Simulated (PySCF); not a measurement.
Gas-phase reaction: 2 (CH3)3Si + C5H6 (cyclopentadiene) ⇌ 2 CH3SiH3 + 3 C3H4 (propyne)

Method: PySCF energies (xtb for GFN2) plus ideal-gas RRHO corrections (1 bar). † marks an energy on the PBE0/def2-TZVP geometry and frequencies; other levels use their own. MP2 and CCSD(T) freeze the core. 6-31G* has spherical d functions here. Open shells (unrestricted): (CH3)3Si (multiplicity 2); the rest are closed-shell singlets. GFN2 has no spin-polarisation term. B3LYP is the form with VWN-RPA correlation. (CH3)3Si: computed as isolated molecules; such fragments, hydroxides, amides, oligomers or adducts are transient or little studied in the gas. MP2 isn't extrapolated to the basis-set limit. CCSD(T) isn't extrapolated to the basis-set limit. Warning, point group unlike the PBE0 one: C5H6 (cyclopentadiene) (GFN2-xTB).

```tsv
level	ΔH°(298 K), kJ
B3LYP/def2-TZVP†	?
CCSD(T)/def2-SVP†	299
GFN2-xTB	56
HF/6-31G*	?
M06-2X/def2-TZVP†	?
MP2/def2-SVP†	?
PBE0/def2-QZVP†	393
PBE0/def2-TZVP	391
ωB97M-V/def2-TZVP†	321
ωB97X-V/def2-TZVP†	345
```

Q: Fill in the missing entries.

A: 
- B3LYP/def2-TZVP†, ΔH°(298 K), kJ: 275
- HF/6-31G*, ΔH°(298 K), kJ: 316
- M06-2X/def2-TZVP†, ΔH°(298 K), kJ: 329
- MP2/def2-SVP†, ΔH°(298 K), kJ: 313
